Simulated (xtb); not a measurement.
xtb input:

```bash
xtb mol.xyz --gfn 2 --sp --chrg 0 --uhf 2
```
mol.xyz:
```
3

N     -1.12319503     0.17225040     0.04963958
N     -0.07168734    -0.38274060    -0.13869766
O      1.04552207     0.18417893     0.07792581
```

Question: Predict the final energy.

Answer: -9.67547 Eh (GFN2-xTB).
